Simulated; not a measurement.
Born–Oppenheimer molecular dynamics of BH6P (8 atoms, charge 0, multiplicity 1). It starts at the highest image of a converged band. Of that band: Neighbouring images differ by up to 1.5 eV, so the band resolves the path poorly. A vibrational analysis at the climbing image gives one clearly imaginary mode, 1377i cm⁻¹: a first-order saddle point.

Computed with RHF/6-31G*.

- ensemble: NVE (velocity Verlet)
- time step: 0.5 fs
- steps asked: 200
- starting velocities drawn for: 100 K
- seed: 7673

First frame:

```xyz
8
Properties=species:S:1:pos:R:3
B -0.042 -0.283 0.191
H 0.101 0.398 1.243
H 0.915 -0.115 -0.486
H -1.177 -0.141 -0.126
P -0.063 -2.365 0.808
H -0.280 -2.649 -0.542
H 1.321 -2.583 0.777
H 0.123 -0.685 1.377
```

Task: What does the run give?

Result: All steps were run.

```yaml
steps_done: 200
time_covered: 100 fs
mean_temperature_over_the_second_half: 1703 K
spread_of_the_potential_energy_over_the_second_half: 9.8 meV per atom
mean_potential_energy_of_the_second_half_above_the_start: -155.4 meV per atom
```

The conserved energy stayed within 0.18 meV per atom of its start (net change -0.073 meV per atom), so the integration is sound. The kinetic energy rose, since the run started high on the potential surface and went downhill. It ends in pieces (BH4P + H2), so much of that is their flight and rotation, not heat. A run of 0.1 ps of so small a system gives no equilibrium averages. The orbitals stay closed-shell, which can raise the energy where a bond breaks towards radicals; this wasn't checked here.

Task: What happens to the structure?

Result: Between its relaxed ends the band would form B1–P5, H2–H8 and break B1–H2, P5–H8. These pairs go: B1–P5 2.17 → 1.89 Å, H2–H8 1.09 → 0.75 Å, B1–H2 1.26 → 10.39 Å, P5–H8 1.78 → 10.66 Å. In the last frame they stand as after the step (other bonds may differ from the relaxed reactants and products). Also parted: B1–H8 1.26 → 10.31 Å. It ends as BH4P + H2. Pairs count as bonded within 1.25 times the sum of covalent radii (0.12 Å more for H–H). This is one draw of velocities; another would differ in detail.

Task: How do temperature and energy run in time?

Result: 
```tsv
time (fs)	T (K)	potential energy less start (eV)	conserved less start (meV/atom)
0	100	0.000	0.00
3	54	0.036	0.09
6	155	-0.042	0.03
9	313	-0.164	0.05
12	679	-0.449	0.00
15	997	-0.696	0.05
18	1217	-0.868	-0.12
21	1254	-0.896	-0.08
24	1370	-0.985	-0.05
27	1511	-1.094	0.04
30	1658	-1.208	0.05
33	1673	-1.220	0.08
36	1742	-1.274	-0.02
39	1857	-1.364	-0.10
42	1966	-1.449	-0.16
45	1856	-1.362	0.04
48	1757	-1.284	0.10
51	1668	-1.215	0.13
54	1766	-1.293	-0.10
57	1706	-1.246	-0.07
60	1652	-1.205	-0.11
63	1550	-1.124	0.03
66	1612	-1.172	0.05
69	1613	-1.173	0.11
72	1606	-1.168	-0.01
75	1564	-1.136	-0.07
78	1679	-1.226	-0.15
81	1705	-1.245	0.01
84	1733	-1.266	0.06
87	1702	-1.241	0.12
90	1807	-1.324	-0.02
93	1889	-1.388	-0.08
96	1915	-1.409	-0.13
99	1816	-1.332	-0.06
```

Run time: 88 s on 1 thread of Arm Neoverse V1, with other jobs on the host, peak memory 0.082 GiB.
